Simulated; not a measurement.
CHN, charge -1, doublet, at the geometry of the source list (a state made from the parent by changing its charge; the spin is typed, not shown lowest) (a gas-phase anion, which may not be bound at this level); CASSCF(3,5)/STO-3G.

The program was given this input:
Input:
```yaml
crystal:
  periodic: [false, false, false]
  atoms:
    - {symbol: C, position_ang: [1.09350000, 0.15500000, 0.01820000]}
    - {symbol: N, position_ang: [-0.05420000, -0.00080000, -0.00010000]}
    - {symbol: H, position_ang: [-1.03930000, -0.15410000, -0.01810000]}
basis:
  gaussian:
    orbitals: STO-3G
hamiltonian:
  xc: hf
total_charge: -1
correlation: {active_space: {window: {electrons: 3, orbitals: 5}}}
magnetization: {spin_polarized: false, initial_magnetization: 1}
```

What the program printed (banner, timings and long lists left out):

```
Functional definition: HF
145 factors; integrals over basis functions are off by at most 2.8e-5 eV
mean field evaluation 1: about -2482.8027 eV, gradient 1.9e1 eV
mean field evaluation 2: about -2482.8594 eV, gradient 1.9e1 eV
mean field evaluation 4: about -2484.2311 eV, gradient 1.3e0 eV
mean field evaluation 8: about -2484.2407 eV, gradient 5.6e-6 eV
mean field evaluation 16: about -2484.2409 eV, gradient 4.8e-3 eV
mean field evaluation 32: about -2484.2429 eV, gradient 4.0e-6 eV
mean field evaluation 64: about -2484.2407 eV, gradient 3.0e-5 eV
mean field -2484.24287460 eV, -91.2942417614 hartree, gradient 4.0e-6 eV, S^2 0.750000; 6 other end points of the search recorded, 0 dependent functions left out
reference -2484.24287460 eV, -91.2942417614 hartree; 8, 7 occupied and 3, 4 virtual orbitals, 145 factors
state -2484.83050989 eV, -91.3158369598 hartree
Total energy: -2484.83050989 eV, -91.3158369598 hartree
```
